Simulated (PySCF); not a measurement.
Input for PySCF: R-M06-2X/6-31G* on CH4O (SMILES CO).

```python
from pyscf import gto, scf, dft, mp
from pyscf.data.elements import chemcore

mol = gto.M(
    atom='''
    C     0.35853575    0.16298579   -0.04924378
    O     0.30316989   -1.01430710    0.74658696
    H     0.23727688   -0.05768253   -1.11469419
    H     1.34422351    0.59901340    0.10437426
    H    -0.39573701    0.89756779    0.25229461
    H    -0.56022166   -1.42439580    0.63417151
    ''',
    basis='6-31g*',
    cart=True,
    charge=0, spin=0, verbose=3, max_memory=1800)
mf = dft.RKS(mol, xc='m062x')
mf.conv_tol = 1e-8
mf.max_cycle = 100
mf.kernel()
if not mf.converged:
    mf = mf.newton().run(mf.mo_coeff, mf.mo_occ)
```

It printed:

```
converged SCF energy = -115.654629415312
```

The run converged.

Cost: roughly 5 core-seconds.
